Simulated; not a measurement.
# BGeHF⁺ (H-bridged), singlet: reading a ladder of total energies

Geometry: that of the BGeHF (H-bridged), doublet, kept fixed.

```yaml
atoms:
  - { symbol: F, position_ang: [0.0000, -0.3534, 1.6002] }
  - { symbol: B, position_ang: [0.0000, -0.2880, 0.3018] }
  - { symbol: Ge, position_ang: [0.0000, -0.3161, -1.6315] }
  - { symbol: H, position_ang: [0.0000, 0.9575, -0.2705] }
```

Basis cc-pVDZ. Correlated methods freeze the noble-gas cores and the filled d shells of p-block atoms, which leaves 14 electrons in 44 orbitals. Prefix R: restricted or restricted open-shell reference. No spin–orbit coupling is included, and no scalar relativity.

Full CI isn't at hand for all of this; RCCSDT(Q) serves as the reference, and is uncertain by about the last step of the cluster series.

Runs differ by some tens of microhartree through their thresholds, so steps under 0.03 kcal/mol mean nothing.

```csv
level,total energy (hartree)
RHF,-2199.734882
RMP2,-2200.057433
RCCSD,-2200.085196
RCCSD(T),-2200.094748
RCCSDT,-2200.095853
RCCSDT(Q),-2200.096648
```

What is the correlation energy at RCCSDT(Q), and what share of it do RMP2 and RCCSDT recover?

E(corr) = -2200.096648 − (-2199.734882) = -0.361766 hartree = -9.844 eV. RMP2: -0.322551 / -0.361766 = 89.16 %. RCCSDT: -0.360971 / -0.361766 = 99.78 %.

By how many kcal/mol does RCCSD(T) miss RCCSDT(Q) (1 hartree = 627.509 kcal/mol), and which steps make up the rest?

-2200.094748 − (-2200.096648) = 0.001900 hartree = 1.19 kcal/mol. Steps: RCCSDT − RCCSD(T) = -0.69, RCCSDT(Q) − RCCSDT = -0.50 kcal/mol. Differences between like states or geometries often cancel part of this.

Timing: 103 timed runs behind this (inputs of 4 atoms; 4 unconverged or failed) lasted 0.74 s to 3.3 min of wall time each (median 5.5 s), on one thread of Intel Xeon. For example: CCSD(T)/cc-pVDZ (8 runs), 4.4 to 19 s each; CCSDT(Q)/cc-pVDZ (12 runs), 37 s to 3.3 min each. Launch command: `dft run in.yaml --threads 1 --pin off --events-out ev --progress --plain --max-ram 2393MiB`. This isn't a like-for-like benchmark. The hosts were shared with other jobs. The program was a development build.
